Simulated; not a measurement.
Reaction: F2 (molecular fluorine, SMILES FF) → 2 F (doublet) (the F-F bond breaks)
Each species at its own B3LYP-D3(BJ)/def2-TZVP minimum.

Total energies in hartree. Open shells are spin-unrestricted; no spin-orbit coupling. Correlated methods leave the cores frozen. No relativity. The restricted determinant of F2 (FF, singlet) is unstable towards broken spin symmetry in at least one set run.

| species | HF/cc-pVTZ | CCSD(T)/cc-pVTZ | HF/cc-pVQZ | CCSD(T)/cc-pVQZ | CCSDT(Q)/cc-pVQZ |
|---|---|---|---|---|---|
| 1: F2 (molecular fluorine, SMILES FF) | -198.75395 | -199.29590 | -198.77020 | -199.35875 | -199.36036 |
| 2: F (doublet) | -99.40552 | -99.62036 | -99.41377 | -99.65026 | -99.65054 |

Task: Work out the bond dissociation energy (enthalpy at 298 K, B3LYP-D3(BJ) rigid-rotor harmonic-oscillator terms) in kcal/mol: take Hartree-Fock from cc-pVQZ, extrapolate the CCSD(T) correlation energy as X^-3 (X = 3, 4), and add CCSDT(Q) - CCSD(T) in cc-pVQZ. The further terms named in the bracket sum to -0.00100 hartree. 1 hartree = 627.51 kcal/mol.

Result: 
Species 1: correlation (64·(-0.58855) - 27·(-0.54195))/37 = -0.62256; step -0.00161; E1 = -198.77020 + (-0.62256) + (-0.00161) = -199.39437
Species 2: correlation (64·(-0.23649) - 27·(-0.21484))/37 = -0.25229; step -0.00028; E2 = -99.41377 + (-0.25229) + (-0.00028) = -99.66634
-1·E1 +2·E2 -0.00100 = 0.06069 hartree = 38.1 kcal/mol. From measured enthalpies of formation at 298 K: 37.9 kcal/mol (Active Thermochemical Tables 1.112 (ions: stationary electron), as tabulated in the package chemicals). The calculations leave out spin-orbit terms. The composite differs from it by +0.1 kcal/mol; core, relativistic and spin-orbit terms are not in it.
